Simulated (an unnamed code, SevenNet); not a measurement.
For chalcopyrite AgAlS₂, the machine-learned potential SevenNet-0 (trained on PBE and PBE+U data) gives:

```
Quantity               Value
------------------  --------
lattice constant a   5.780 Å
c axis length       10.433 Å
```

Problem. What does r²SCAN in the unnamed code (PAW) give for the same quantities?

Solution. 
- lattice constant a: 5.732 Å (falls by 0.8 %)
- lattice parameter c: 10.336 Å (shrinks by 0.9 %)

Changes are worked out from the printed values.

Unless a cell is named, each level is at its own relaxed cell (SevenNet-0 21.78, r²SCAN 21.23 Å³/atom).

The unnamed code's density-functional and Hartree–Fock values are scalar-relativistic unless marked +SOC, with PAW data made under PBE.

The unnamed code is an electronic-structure program.
